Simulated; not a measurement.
in.yaml

```yaml
crystal:
  periodic: [false, false, false]
  atoms:
    - {symbol: F, position_ang: [0.000000, 0.000000, 0.000000]}
    - {symbol: H, position_ang: [0.000000, 0.000000, 0.920000]}
basis:
  gaussian: {orbitals: cc-pVDZ}
total_charge: 1
magnetization: {spin_polarized: false, initial_magnetization: 1}
hamiltonian: {xc: {name: B3LYP}}
correlation: {method: bccd_t, electrons: outside_noble_gas}
```

```sh
$ dft run in.yaml --threads 1 --pin off --events-out ev --progress --plain --max-ram 2393MiB
```

The program prints:

```
173 factors; integrals over basis functions are off by at most 1.5e-3 eV
mean field evaluation 1: about -2713.1862 eV, gradient 5.0e1 eV
mean field evaluation 2: about -2713.1796 eV, gradient 5.0e1 eV
mean field evaluation 4: about -2717.1485 eV, gradient 5.4e-1 eV
mean field evaluation 8: about -2717.1471 eV, gradient 1.2e-2 eV
mean field -2717.14714440 eV, -99.8533158083 hartree, gradient 8.8e-7 eV, S^2 0.750000; 0 other end points of the search recorded, 0 dependent functions left out
mean field evaluation 16: about -2706.2267 eV, gradient 2.1e1 eV
1 core orbitals not correlated: weight in the atoms' cores, before any rotation towards them, 1.000 or more for the frozen orbitals, at most 0.000 for the correlated occupied ones
reference -2707.34946471 eV, -99.4932577207 hartree; 4, 3 occupied and 14, 15 virtual orbitals, 173 factors
second order -4.07970922 eV of doubles, -0.11973426 eV of singles
cycle   1  -4.44136921 eV  change   -2.4e-1 eV  update   2.5e-2
cycle   2  -4.50225463 eV  change   -6.1e-2 eV  update   7.8e-3
cycle   3  -4.51793677 eV  change   -1.6e-2 eV  update   3.4e-3
cycle   4  -4.51740590 eV  change    5.3e-4 eV  update   1.2e-3
cycle   5  -4.51769166 eV  change   -2.9e-4 eV  update   3.7e-4
cycle   6  -4.51780735 eV  change   -1.2e-4 eV  update   1.2e-4
cycle   7  -4.51782325 eV  change   -1.6e-5 eV  update   3.4e-5
cycle   8  -4.51782359 eV  change   -3.3e-7 eV  update   6.8e-6
perturbative correction -0.04514118 eV, -0.0016589076 hartree
Total energy: -2711.91242947 eV, -99.6609435828 hartree
```

Ran on 1 thread of Arm Neoverse V1, shared host: 0.57 s wall, 0.07 GiB peak host memory.
